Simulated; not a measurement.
in.yaml

```yaml
crystal:
  periodic: [false, false, false]
  atoms:
    - {symbol: B, position_ang: [0.000000, -1.029260, 1.071367]}
    - {symbol: B, position_ang: [0.000000, 0.408908, 1.666092]}
    - {symbol: Ge, position_ang: [0.000000, 0.074225, -0.441263]}
    - {symbol: H, position_ang: [0.000000, 1.304568, 2.439302]}
basis:
  gaussian: {orbitals: cc-pVDZ, fitting: {mean_field: def2-universal-jkfit}}
magnetization: {spin_polarized: false, initial_magnetization: 3}
correlation: {method: fic_mrcisd_q, electrons: outside_noble_gas, active_space: {window: {electrons: 5, orbitals: 5}, states: [{multiplicity: 4, weights: [1, 1]}], root: 5}}
```

```sh
$ dft run in.yaml --threads 1 --pin off --events-out ev --progress --plain --max-ram 2393MiB
```

Q: How does this run end?

A: Refused. The input was made wrong on purpose (root beyond the states), so the run isn't a sound calculation of what was asked.
```
Error: the active space averages no state 5, counted from zero
```

Timing: the run behind this (4 atoms in its input) lasted 0.04 s of wall time on one thread of Intel Xeon at 2.5 GHz. The host was shared, and the program was a development build.
